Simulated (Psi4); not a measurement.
C₂H₅O₂ (SMILES CC(=O)[OH2+]), charge +1, singlet (typed; the unrestricted solution is spin-contaminated), at the geometry of the source list, with bond 6-5 at 1.8 times its length; HF/STO-3G run with Psi4.

Here is a job for Psi4.
```
memory 2 GB

molecule {
1 1
C    -0.07943100    0.61048000   -0.06917100
O     0.08695300    1.81600400   -0.06917100
O    -1.31588000    0.04088400   -0.06917100
H    -1.94707700    0.78950200   -0.06917100
C     0.99434500   -0.43682800   -0.06917100
H     2.74828840    0.43547540   -0.06917100
H     0.88923000   -1.07243300    0.81257600
H     0.88923000   -1.07243300   -0.95091800
H    -1.48613000   -0.72296300    0.55336600
}

set {
  basis sto-3g
  reference uhf
  stability_analysis follow
  scf_type pk
}

energy('scf')
print_variables()
```

Q: Write the output that Psi4 gives for this input, abridged.

A: 
```
   => Loading Basis Set <=

    Name: STO-3G
    Role: ORBITAL
    Keyword: BASIS

         ---------------------------------------------------------
                                   SCF
               by Justin Turney, Rob Parrish, Andy Simmonett
                          and Daniel G. A. Smith
                              UHF Reference
         ---------------------------------------------------------

  ==> Geometry <==

    Molecular point group: c1
    Full point group: C1

    Geometry (in Angstrom), charge = 1, multiplicity = 1:

       Center              X                  Y                   Z               Mass
    ------------   -----------------  -----------------  -----------------  -----------------
         C            0.044698867805     0.116798232920    -0.010280503382    12.000000000000
         O            0.211082867805     1.322322232920    -0.010280503382    15.994914619570
         O           -1.191750132195    -0.452797767080    -0.010280503382    15.994914619570
         H           -1.822947132195     0.295820232920    -0.010280503382     1.007825032230
         C            1.118474867805    -0.930509767080    -0.010280503382    12.000000000000
         H            2.872418267805    -0.058206367080    -0.010280503382     1.007825032230
         H            1.013359867805    -1.566114767080     0.871466496618     1.007825032230
         H            1.013359867805    -1.566114767080    -0.892027503382     1.007825032230
         H           -1.362000132195    -1.216644767080     0.612256496618     1.007825032230

  Running in c1 symmetry.

  Rotational constants: A =      0.33803  B =      0.29888  C =      0.16458 [cm^-1]
  Rotational constants: A =  10134.00474  B =   8960.12933  C =   4934.13379 [MHz]
  Nuclear repulsion =  127.596730614906093

  Charge       = 1
  Multiplicity = 1
  Electrons    = 32
  Nalpha       = 16
  Nbeta        = 16

  ==> Algorithm <==

  SCF Algorithm Type is PK.
  DIIS enabled.
  MOM disabled.
  Fractional occupation disabled.
  Guess Type is SAD.
  Energy threshold   = 1.00e-06
  Density threshold  = 1.00e-06
  Integral threshold = 1.00e-12

  ==> Primary Basis <==

  Basis Set: STO-3G
    Blend: STO-3G
    Number of shells: 17
    Number of basis functions: 25
    Number of Cartesian functions: 25
    Spherical Harmonics?: true
    Max angular momentum: 1

  ==> Integral Setup <==

  Using in-core PK algorithm.
   Calculation information:
      Number of atoms:                   9
[...]
    Wavefunction unstable!
    Rotating orbitals by 0.5 * pi / 2 radians along unstable eigenvector.
    Wavefunction unstable!
[...]

    Rotating orbitals by 0.5 * pi / 2 radians along unstable eigenvector.
    There's still a negative eigenvalue. Try modifying FOLLOW_STEP_SCALE
    or increasing MAX_ATTEMPTS (not available for PK integrals).

  ==> Post-Iterations <==

   @Spin Contamination Metric:   1.407955433E+00
   @S^2 Expected:                0.000000000E+00
   @S^2 Observed:                1.407955433E+00
   @S   Expected:                0.000000000E+00
   @S   Observed:                0.000000000E+00

    Orbital Energies [Eh]
    ---------------------

    Alpha Occupied:

[...]
      16A     -0.602950

    Alpha Virtual:

[...]
    Beta Occupied:

[...]
      16A     -0.624049

    Beta Virtual:

[...]
    Final Occupation by Irrep:
              A
    DOCC [    16 ]
    SOCC [     0 ]
    NA   [    16 ]
    NB   [    16 ]

  @UHF Final Energy:  -224.97742818850770

   => Energetics <=

    Nuclear Repulsion Energy =            127.5967306149060931
    One-Electron Energy =                -552.6057520065228346
    Two-Electron Energy =                 200.0315932031090256
    Total Energy =                       -224.9774281885077016

  UHF NO Occupations:
  HONO-2 :   14  A 1.9989727
  HONO-1 :   15  A 1.9987272
  HONO-0 :   16  A 1.5180859
  LUNO+0 :   17  A 0.4819141
  LUNO+1 :   18  A 0.0012728
  LUNO+2 :   19  A 0.0010273
  LUNO+3 :   20  A 0.0008147

Computation Completed

Properties will be evaluated at   0.000000,   0.000000,   0.000000 [a0]

Properties computed using the SCF density matrix

 Multipole Moments:

 ------------------------------------------------------------------------------------
     Multipole            Electronic (a.u.)      Nuclear  (a.u.)        Total (a.u.)
 ------------------------------------------------------------------------------------

 L = 1.  Multiply by 2.5417464519 to convert [e a0] to [Debye]
 Dipole X            :         -3.4580656            1.6022894           -1.8557762
 Dipole Y            :          2.6244612           -3.8500031           -1.2255419
 Dipole Z            :          0.0356646            0.5353224            0.5709870
 Magnitude           :                                                    2.2960585

 ------------------------------------------------------------------------------------

  Variable Map:
  ----------------------------------------------------------------------------
[...]
  Array Variable Map:
  ----------------------------------------------------------------------------
[...]
[...]
```

Convergence was not reached.
